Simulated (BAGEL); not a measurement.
# singlet C2H6B+, step by step

Aim: a single-point energy (singlet C2H6B+, HF/6-31G*), then the energy (doublet C2H6B, NEVPT2(3,3)/6-31G*), then the energy (doublet C2H6B, CASPT2(3,3)/6-31G*) of C2H6B. 

The results are computed with BAGEL 1.2.2.

6 further runs of the same task are left out: 6 set aside as unsound or not needed.

## 1. The structure to begin with

The species is C2H6B+ (9 atoms), meant as a singlet with charge +1. As SMILES of the parent species, `[BH]CC`. One bond was lengthened or shortened from a relaxed shape. That shape belongs to the parent species and isn't relaxed for this state.

Bond lengths: B1–C2 1.537 Å, C2–C3 1.524 Å, B1–H4 1.197 Å, C2–H5 1.103 Å, C2–H6 0.938 Å, C3–H7 1.093 Å, C3–H8 1.092 Å, C3–H9 1.092 Å. Some angles: B1–C2–C3 119.1°, B1–C2–H5 105.7°, B1–C2–H6 105.7°, C3–C2–H5 110.9°, C3–C2–H6 110.9°, C2–B1–H4 127.6°, C2–C3–H7 111.8°, C2–C3–H8 110.9°, C2–C3–H9 110.9°, H5–C2–H6 103.0°.

## 2. The energy at HF/6-31G(d) (density fitting with svp-jkfit, spherical functions) (run 1)

input.json reads:

```json
{ "bagel" : [

{
  "title" : "molecule",
  "basis" : "6-31gs.json",
  "df_basis" : "svp-jkfit",
  "angstrom" : true,
  "geometry" : [
    { "atom" : "B", "xyz" : [   -1.362626,    0.666471,   -0.574826 ] },
    { "atom" : "C", "xyz" : [    0.130174,    0.496071,   -0.251826 ] },
    { "atom" : "C", "xyz" : [    0.557374,   -0.582329,    0.737374 ] },
    { "atom" : "H", "xyz" : [   -1.862926,    1.456371,   -1.321526 ] },
    { "atom" : "H", "xyz" : [    0.633374,    0.360171,   -1.224426 ] },
    { "atom" : "H", "xyz" : [    0.428600,    1.341200,    0.024500 ] },
    { "atom" : "H", "xyz" : [    1.640974,   -0.597029,    0.877574 ] },
    { "atom" : "H", "xyz" : [    0.249974,   -1.571829,    0.392874 ] },
    { "atom" : "H", "xyz" : [    0.094874,   -0.421829,    1.713374 ] }
  ]
},
{
  "title" : "hf",
  "charge" : 1
},
{
  "title" : "print",
  "file" : "orbitals.molden",
  "orbitals" : true
}

]}
```

The basis set 6-31G* is read from a file made from the Basis Set Exchange's data (not shown).

Started as:

```bash
BAGEL_NUM_THREADS=1 BAGEL input.json > input.out
```

The program printed:

```text
* using 1 threads per process

  ===============================================================
  ===============================================================

  *** Geometry ***

  { "atom" : "B", "xyz" : [     -2.574990,      1.259448,     -1.086264 ] },
  { "atom" : "C", "xyz" : [      0.245993,      0.937438,     -0.475882 ] },
  { "atom" : "C", "xyz" : [      1.053284,     -1.100442,      1.393435 ] },
[... 5 lines of this table left out ...]
  { "atom" : "H", "xyz" : [      0.179286,     -0.797141,      3.237808 ] },

  Number of auxiliary basis functions:      333

  Since a DF basis is specified, we compute 2- and 3-index integrals:
    o Being stored without compression. Storage requirement is 0.008 GB

  Number of basis functions:       54
  Number of electrons      :       23

    * METHOD: MOLECULE                             0.08

  *** RHF ***

  === Nuclear Repulsion ===
    63.8720631983

      * DIIS with orbital gradients will be used.

  === RHF iteration (6-31gs.json) ===
      0       -103.44290281          0.01855204           0.01
      1       -103.52617457          0.00681576           0.01
      2       -103.53606203          0.00218807           0.01
[... 11 lines of this table left out ...]
     14       -103.53741933          0.00000001           0.01
    * SCF iteration converged.

    * Permanent dipole moment:
           (    1.682790,    -0.674735,     0.805702) a.u.

    * METHOD: HF                                   0.25

    * METHOD: PRINT                                0.01

  ===============================================================
```

It took 0.48 s on 1 thread of Arm Neoverse V2, shared host; peak memory 0.14 GiB.

## 3. Doublet neutral C2H6B: the energy at NEVPT2(3,3)/6-31G(d) (density fitting with svp-jkfit, spherical functions) (run 2)

input.json: that of step 2 with these lines changed.

```diff
@@ -6,3 +6,3 @@
   "df_basis" : "svp-jkfit",
-  "angstrom" : true,
+  "angstrom" : "true",
   "geometry" : [
@@ -19,11 +19,16 @@
 },
+{ "title" : "hf", "charge" : 1 },
+{ "title" : "casscf", "nstate" : 1, "nact" : 3, "nclosed" : 10, "nspin" : 1, "active" : [4, 12, 37], "maxiter" : 200, "natocc" : "true" },
 {
-  "title" : "hf",
-  "charge" : 1
+  "title" : "nevpt2",
+  "nstate" : 1,
+  "nact" : 3,
+  "nclosed" : 10,
+  "nspin" : 1,
+  "active" : [4, 12, 37],
+  "maxiter" : 200,
+  "natocc" : "true",
+  "ncore" : 3
 },
-{
-  "title" : "print",
-  "file" : "orbitals.molden",
-  "orbitals" : true
-}
+{ "title" : "print", "file" : "orbitals.molden", "orbitals" : "true" }
```

The basis set 6-31G* is read from a file made from the Basis Set Exchange's data (not shown).

Started as:

```bash
BAGEL_NUM_THREADS=1 BAGEL input.json > input.out
```

The program printed:

```text
* using 1 threads per process

  ===============================================================
  ===============================================================

  *** Geometry ***

  { "atom" : "B", "xyz" : [     -2.574990,      1.259448,     -1.086264 ] },
  { "atom" : "C", "xyz" : [      0.245993,      0.937438,     -0.475882 ] },
  { "atom" : "C", "xyz" : [      1.053284,     -1.100442,      1.393435 ] },
[... 5 lines of this table left out ...]
  { "atom" : "H", "xyz" : [      0.179286,     -0.797141,      3.237808 ] },

[... 23 lines left out ...]
    * SCF iteration converged.
[... 1 line left out ...]
    * Permanent dipole moment:
[... 28 lines left out ...]
    * Second-order optimization converged. *
[... 11 lines left out ...]
     * ci vector, state   0, <S^2> = 0.7500
[... 3 lines left out ...]
    * METHOD: CASSCF                               1.02

    * freezing 3 orbitals

  === DF-NEVPT2 calculation ===

    * 3-index integral transformation done
    * assembly done

      NEVPT2 correlation energy:   -0.2972050445      0.04

          (+0)     -0.2273465087
          (+0)'    -0.0154661222
          (+1)     -0.0066651581
          (+1)'    -0.0000974772
          (+2)     -0.0001713919
          (-1)     -0.0394711286
          (-1)'    -0.0005095489
          (-2)     -0.0074777090

      NEVPT2 total energy:       -104.1195854023

    * METHOD: NEVPT2                               0.08

    * METHOD: PRINT                                0.01

  ===============================================================
```

Run time: 1.6 s. Hardware: 1 thread of Arm Neoverse V2, shared host; peak memory 0.14 GiB.

## 4. Doublet neutral C2H6B: a single-point energy at CASPT2(3,3)/6-31G(d) (density fitting with svp-jkfit, spherical functions) (run 3)

input.json reads:

```json
{ "bagel": [

{
  "title": "molecule",
  "basis": "6-31gs.json",
  "df_basis": "svp-jkfit",
  "angstrom": "true",
  "geometry": [
    { "atom": "B", "xyz": [   -1.362626,    0.666471,   -0.574826 ] },
    { "atom": "C", "xyz": [    0.130174,    0.496071,   -0.251826 ] },
    { "atom": "C", "xyz": [    0.557374,   -0.582329,    0.737374 ] },
    { "atom": "H", "xyz": [   -1.862926,    1.456371,   -1.321526 ] },
    { "atom": "H", "xyz": [    0.633374,    0.360171,   -1.224426 ] },
    { "atom": "H", "xyz": [    0.428600,    1.341200,    0.024500 ] },
    { "atom": "H", "xyz": [    1.640974,   -0.597029,    0.877574 ] },
    { "atom": "H", "xyz": [    0.249974,   -1.571829,    0.392874 ] },
    { "atom": "H", "xyz": [    0.094874,   -0.421829,    1.713374 ] }
  ]
},
{
  "title": "hf",
  "charge": 1
},
{
  "title": "casscf",
  "nstate": 1,
  "nact": 3,
  "nclosed": 10,
  "nspin": 1,
  "active": [4, 12, 37],
  "maxiter": 200,
  "natocc": "true"
},
{
  "title": "print",
  "file": "orbitals.molden",
  "orbitals": "true"
},
{
  "title": "smith",
  "method": "caspt2",
  "ms": "true",
  "xms": "true",
  "sssr": "true",
  "shift": 0.2,
  "shift_imag": "true",
  "ncore": 3
}

]}
```

The basis set 6-31G* is read from a file made from the Basis Set Exchange's data (not shown).

Started as:

```bash
BAGEL_NUM_THREADS=1 BAGEL input.json > input.out
```

The program printed:

```text
* using 1 threads per process

  ===============================================================
  ===============================================================

  *** Geometry ***

  { "atom" : "B", "xyz" : [     -2.574990,      1.259448,     -1.086264 ] },
  { "atom" : "C", "xyz" : [      0.245993,      0.937438,     -0.475882 ] },
  { "atom" : "C", "xyz" : [      1.053284,     -1.100442,      1.393435 ] },
[... 5 lines of this table left out ...]
  { "atom" : "H", "xyz" : [      0.179286,     -0.797141,      3.237808 ] },

[... 25 lines left out ...]
    * Permanent dipole moment:
[... 40 lines left out ...]
     * ci vector, state   0, <S^2> = 0.7500
[... 21 lines left out ...]
       #      aibj      arbs      arbi      airj      risj      airs      arst      rist         Etot      error   time
[... 10 lines left out ...]
      ------------------------------------------------------------------------------------------------------------------

    * CASPT2 energy : state  0     -104.1269434076
        w/o shift correction       -104.1252934405
        reference weight              0.9045016722

    * METHOD: SMITH                                0.21

  ===============================================================
```

It took 1.7 s on 1 thread of Arm Neoverse V2, shared host; peak memory 0.14 GiB.

## 5. Results

| quantity | value |
| --- | --- |
| run 1, HF/6-31G*: total energy | -103.53742 Eh |
| run 1, HF/6-31G*: HOMO energy | -18.95 eV |
| run 1, HF/6-31G*: LUMO energy | -6.30 eV |
| run 1, HF/6-31G*: HOMO–LUMO gap | 12.65 eV |
| doublet neutral C2H6B, run 2: total energy | -104.11959 Eh |
| doublet neutral C2H6B, run 3: total energy | -104.12694 Eh |
